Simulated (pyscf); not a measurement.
One four-centre exchange on the singlet surface with elements of a group swapped. ωB97M-D3(BJ)/def2-TZVP, kcal/mol, from the separated reactants. PySCF, gas phase, ωB97X-D3(BJ)/def2-SVP geometries.

| step | barrier | reaction energy | imaginary mode (i cm⁻¹) |
|---|---|---|---|
| `[FH]` + `[F][Ga]([F])[Cl]` -> `[F][Ga]([F])[F]` + `[ClH]` | 1.5 | +8.3 | 478 |
| `[ClH]` + `[F][Ga]([Cl])[Cl]` → `[Cl][Ga]([Cl])[Cl]` + `[FH]` | … | … | 465 |

Problem. What belongs in the gaps?

Solution. 
- `[ClH]` + `[F][Ga]([Cl])[Cl]` → `[Cl][Ga]([Cl])[Cl]` + `[FH]`, barrier: -5.1
- `[ClH]` + `[F][Ga]([Cl])[Cl]` → `[Cl][Ga]([Cl])[Cl]` + `[FH]`, reaction energy: -7.1

Row 1: On the reactant side the descent ends in an adduct with a F–Ga contact, 12.5 kcal/mol under the separated species and 13.2 kcal/mol under the saddle at ωB97X-D3(BJ)/def2-TZVP. On the product side the descent ends in an adduct with a Cl–Ga contact, 13.8 kcal/mol under the separated species and 4.3 kcal/mol under the saddle at ωB97X-D3(BJ)/def2-TZVP. Row 2: On the reactant side the descent ends in an adduct with a Cl–Ga contact, 11.6 kcal/mol under the separated species and 3.7 kcal/mol under the saddle at ωB97X-D3(BJ)/def2-TZVP. On the product side the descent ends in an adduct with a F–Ga contact, 10.9 kcal/mol under the separated species and 12.2 kcal/mol under the saddle at ωB97X-D3(BJ)/def2-TZVP. Each row is the saddle that its search found. Elements up to Kr have no core potential and no relativistic terms here.
